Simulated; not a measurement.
The S1–H2 bond of SH is stretched (multiplicity 2).


Correlated levels freeze the cores.

Codes used: the program with Gaussian orbitals.

FIC-MRCISD+Q on CASSCF(7,5)/cc-pV(T+d)Z, total energies (hartree):

```tsv
R (Å)	CASSCF	MRCISD	weight c² of the reference
1.347	-398.119194	-398.277453	0.93239
2.358	-398.023679	-398.169402	0.93232
5.389	-398.003447	-398.144338	0.93416
```

Problem. Add the Davidson correction (E_MRCISD − E_CASSCF)(1 − c²)/c² and give the energies above the first point at the three levels.

Solution. 
Corrections (hartree): -0.011476, -0.010579, -0.009930. Above the first point (kcal/mol):
- R = 2.358 Å: CASSCF 59.9, MRCISD 67.8, with the correction 68.4
- R = 5.389 Å: CASSCF 72.6, MRCISD 83.5, with the correction 84.5
